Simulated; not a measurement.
Input file:

```yaml
crystal:
  periodic: [false, false, false]
  atoms:
    - {symbol: B, position_ang: [0.000000, 0.000000, 1.257429]}
    - {symbol: C, position_ang: [0.000000, 0.000000, -3.693571]}
    - {symbol: H, position_ang: [0.000000, 0.000000, 2.436141]}
basis:
  gaussian: {orbitals: cc-pVDZ}
magnetization: {spin_polarized: true, initial_magnetization: 2}
correlation: {method: mp2, electrons: all}
```

```sh
$ dft run in.yaml --threads 1 --pin off --events-out ev --progress --plain --max-ram 2393MiB
```

Log:

```
310 factors; integrals over basis functions are off by at most 7.0e-4 eV
mean field evaluation 1: about -1708.3819 eV, gradient 8.4e0 eV
mean field evaluation 2: about -1708.3819 eV, gradient 8.4e0 eV
mean field evaluation 4: about -1709.1473 eV, gradient 5.8e-1 eV
mean field evaluation 8: about -1709.1528 eV, gradient 4.4e-4 eV
mean field evaluation 16: about -1709.1532 eV, gradient 5.9e-1 eV
mean field evaluation 32: about -1709.3578 eV, gradient 2.8e-6 eV
mean field evaluation 64: about -1707.9336 eV, gradient 1.0e1 eV
mean field evaluation 96: about -1709.1528 eV, gradient 2.1e-6 eV
mean field evaluation 128: about -1708.1717 eV, gradient 1.1e-6 eV
mean field evaluation 160: about -1709.3562 eV, gradient 8.7e-2 eV
mean field evaluation 192: about -1709.3286 eV, gradient 4.4e-1 eV
mean field evaluation 224: about -1709.3553 eV, gradient 1.6e-2 eV
mean field -1709.35776046 eV, -62.8177390526 hartree, gradient 1.8e-6 eV, S^2 2.480829; 22 other end points of the search recorded, 0 dependent functions left out
reference -1709.35776046 eV, -62.8177390526 hartree; 7, 5 occupied and 26, 28 virtual orbitals, 310 factors
second order -2.81435567 eV of doubles, -0.00000000 eV of singles
Total energy: -1712.17211613 eV, -62.9211647158 hartree
```

Ran on 1 thread of Arm Neoverse V1, shared host: 0.81 s wall, 0.16 GiB peak host memory.
